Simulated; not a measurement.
Results of LDA (plane waves, PAW) for diamond-structure Si.

A relaxed, unreconstructed slab of the (111) face has 12 atoms, two equal faces of 12.635 Å² each and an energy of -7298.9411 eV. A bulk cell of 6 atoms with the same orientation and in-plane k mesh has -3651.8923 eV. Energies are extrapolated to zero smearing. The slab is cut so that each surface atom keeps one bond, straight down, and has three broken ones. The usual (111) termination, with one broken bond per surface atom, is lower in energy.

Run with plane-wave cutoff 500 eV, 12×12×1 k mesh (along the axes of the cell as run), gaussian smearing 0.02 eV, scalar-relativistic PAW data made under PBE.

Worked out: γ = (E_slab − N E_bulk per atom)/2A = [-7298.9411 − 12 × (-3651.8923/6)]/(2 × 12.635) = 0.1917 eV/Å². With 16.022 J/m² per eV/Å² this is 3.07 J/m², or 2.42 eV per surface cell and face.
